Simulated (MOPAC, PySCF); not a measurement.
C4H6, SMILES `C=C1CC1`, neutral singlet in the gas phase. 

Z-matrix (Å, degrees):
```
C
C 1 1.3156
H 2 1.0835 1 121.32
H 2 1.0835 3 117.35 1 180.00
C 1 1.4620 2 148.28 3 -179.99
H 5 1.0840 1 118.80 2 -73.48
H 5 1.0841 6 114.32 1 -148.41
C 1 1.4620 2 148.28 3 0.02
H 8 1.0841 1 118.80 2 -73.49
H 8 1.0841 9 114.32 1 -148.41
```
Charge 0, spin multiplicity 1.

All levels are single points at this geometry (B3LYP-D3(BJ)/def2-TZVP); Pople sets use spherical d functions. Orbital energies aren't observables, and empty levels follow the basis.

| level | HOMO (eV) | LUMO (eV) | gap (eV) | dipole (D) | vertical IE, Delta-SCF (eV) |
|---|---|---|---|---|---|
| TPSSh-D3(BJ)/def2-TZVP in PySCF | -6.76 | -0.29 | 6.47 | 0.42 | 9.58 |
| B3LYP/3-21G in PySCF | -6.98 | 0.56 | 7.54 | 0.35 | – |
| B3LYP/6-311+G** in PySCF | -7.21 | -0.27 | 6.95 | 0.45 | – |
| B3LYP/6-31G* in PySCF | -6.87 | 0.46 | 7.33 | 0.41 | 9.51 |
| M06-2X/6-31G* in PySCF | -8.42 | 1.55 | 9.96 | 0.38 | – |
| PBE/6-31G* in PySCF | -5.94 | -0.37 | 5.56 | 0.43 | 9.50 |
| SVWN5/6-31G* in PySCF | -6.05 | -0.52 | 5.53 | 0.46 | 9.74 |
| HF/STO-3G in PySCF | -8.52 | 8.37 | 16.89 | 0.20 | – |
| PM7 in MOPAC | -10.39 | 0.95 | 11.35 | 0.22 | – |
